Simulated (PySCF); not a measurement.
Match each property card to its molecule.

Structures:
1. `C(#N)C(F)C#N`
2. `O=CN([SiH3])[SiH3]`
3. `CC(C)C(=O)O`
4. `NC1=CC=C([N+](=O)[O-])C=C1`

Card P (geometry PBE0-D3(BJ)/def2-SVP):
* Rotational constants A, B, C: 4.190, 2.400, 1.583 GHz
* Static isotropic polarisability (PBE0/def2-SVPD): 77.2 au
* HOMO energy (PBE0/def2-SVPD): -8.09 eV
* Dipole moment (PBE0/def2-SVPD): 2.87 D
* Isotropic shieldings of nuclei other than C and H, by class (GIAO CAM-B3LYP/pcSseg-2): 145 (1 N), -145 (1 O), 389 (2 Si) ppm

Card Q (geometry PBE0-D3(BJ)/def2-SVP):
- Rotational constants A, B, C: 4.937, 3.222, 2.184 GHz
- Static isotropic polarisability (wB97X-D/def2-SVPD): 56.5 au
- Vertical ionisation energy (ΔSCF wB97X-D/def2-SVPD): 10.49 eV
- HOMO energy (wB97X-D/def2-SVPD): -10.04 eV
- 13C chemical shifts (computed TMS as zero) by class (GIAO KT2/pcSseg-2): 174.0 (1 C), 36.8 (1 C), 20.9 (2 C) ppm
- Largest of the computed one-bond spin–spin couplings (means over like bonds) (B3LYP/pcJ-1, spin–dipole term left out): 13C–1H +134.8 (×6), 13C–1H +130.1, 17O–1H -74.9, 13C–13C +57.5, 13C–13C +36.8 (×2), 17O–13C +34.4, 17O–13C +31.1 Hz
- Isotropic shieldings of nuclei other than C and H, by class (GIAO KT2/pcSseg-2): -72 (1 O), 117 (1 O) ppm

Card R (geometry PBE0-D3(BJ)/def2-SVP):
- Rotational constants A, B, C: 5.917, 2.902, 2.045 GHz
- Static isotropic polarisability (PBE0/def2-SVPD): 42.9 au
- Lowest singlet excitation (TDDFT PBE0/def2-SVPD): 6.85 eV (181 nm, f = 0.002)
- Point group: Cs
- Vertical ionisation energy (ΔSCF PBE0/def2-SVPD): 13.03 eV
- Largest of the computed one-bond spin–spin couplings (means over like bonds) (B3LYP/pcJ-1): 19F–13C -266.4, 13C–1H +169.7, 13C–13C +84.4 (×2), 15N–13C -17.0 (×2) Hz
- HOMO energy (PBE0/def2-SVPD): -10.78 eV

Card S (geometry PBE0-D3(BJ)/def2-SVP):
* Rotational constants A, B, C: 3.955, 0.827, 0.684 GHz
* Static isotropic polarisability (wB97X-D/def2-SVPD): 101.0 au
* Dipole moment (wB97X-D/def2-SVPD): 7.32 D
* Lowest triplet excitation (Tamm–Dancoff) (TDA wB97X-D/def2-SVPD): 3.25 eV
* 13C chemical shifts (computed TMS as zero) by class (GIAO B97-2/pcSseg-1): 151.5 (1 C), 140.1 (1 C), 130.1 (2 C), 111.4 (2 C) ppm

Each SMILES stands for a single optimised conformer of the isolated species, non-relativistic unless stated; the electronic structure was computed with PySCF and density fitting. NMR classes are plain means over equivalent atoms (diastereotopic ones count apart unless rotation or inversion swaps them), as if these changed places fast.

Question: Which card belongs to which structure?

Answer: P = 2, Q = 3, R = 1, S = 4. What ties each card to its structure:
- 1 (card R), C3HFN2, monoisotopic mass 84.0 u, 6 heavy atoms: point group Cs; an asymmetric top with C = 2.045 GHz; polarisability 42.9 au for 42 electrons.
- 2 (card P), CH7NOSi2, monoisotopic mass 105.0 u, 5 heavy atoms: an asymmetric top with C = 1.583 GHz; polarisability 77.2 au for 56 electrons; dipole 2.87 D.
- 3 (card Q), C4H8O2, monoisotopic mass 88.1 u, 6 heavy atoms: 4 C in 3 classes; the least shielded carbon (174.0 ppm) is a carboxylic acid carbon; an asymmetric top with C = 2.184 GHz, the highest such constant on the cards; polarisability 56.5 au for 48 electrons.
- 4 (card S), C6H6N2O2, monoisotopic mass 138.0 u, 10 heavy atoms: 6 C in 4 classes; the least shielded carbon (151.5 ppm) is an aromatic carbon bearing nitrogen; an asymmetric top with C = 0.684 GHz, the lowest such constant on the cards; polarisability 101.0 au for 72 electrons; dipole 7.32 D.

Wall time of the runs: B3LYP/pcJ-1 indirect spin-spin coupling (2 runs, 7 to 14 atoms), 27 to 31 s each; B97-2/pcSseg-1 NMR shielding (16 atoms), 43 s; PBE0-D3(BJ)/def2-SVP geometry optimisation (4 runs, 7 to 16 atoms), 24 s to 4.4 min each; CAM-B3LYP/pcSseg-2 NMR shielding (12 atoms), 73 s; TDDFT PBE0/def2-SVPD (2 runs, 7 to 12 atoms), 59 to 94 s each; KT2/pcSseg-2 NMR shielding (14 atoms), 77 s; TDDFT wB97X-D/def2-SVPD (2 runs, 14 to 16 atoms), 65 s to 3.4 min each. They ran on one thread of Arm Neoverse V1 or Intel Xeon Platinum 8488C (where recorded). The times give a sense of scale, and aren't a controlled comparison. Some hosts were shared, so the times are rough.
